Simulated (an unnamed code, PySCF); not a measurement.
Data sheet of C4H5N (SMILES c1cc[nH]c1)

| quantity | value | level | conditions |
|---|---|---|---|
| dipole moment | 1.95 D | r2SCAN/def2-TZVP, PySCF | [1] |
| highest occupied level | -5.23 eV | r2SCAN/def2-TZVP, PySCF | [1] |
| mean static polarisability | 50.5 bohr³ | r2SCAN/def2-TZVP, PySCF | [1] |
| orbital gap | 5.46 eV | r2SCAN/def2-TZVP, PySCF | [1] |
| atomisation energy | 1073.5 kcal/mol | CCSD(T)/CBS(cc-pVTZ,cc-pVQZ) + [CCSDT(Q) - CCSD(T)]/cc-pVDZ + core + X2C, the unnamed code | [2] |
| atomisation energy De | 1069.0 kcal/mol | RI-MP2/CBS(cc-pVTZ,cc-pVQZ)+[CCSD(T)-MP2]/cc-pVTZ, the unnamed code | [3] |
| dipole moment | 1.84 D | measured (NIST CCCBDB, as tabulated in the package chemicals) | [4] |

[1] gas phase, geometry B3LYP-D3(BJ)/def2-SVP. [2] electronic, to ground-state atoms. No spin-orbit coupling. [3] geometry B3LYP-D3(BJ)/def2-TZVP (unnamed code). Frozen core, no spin-orbit coupling. [4] gas phase.

Each value carries the errors of the level beside it; levels differ from row to row.
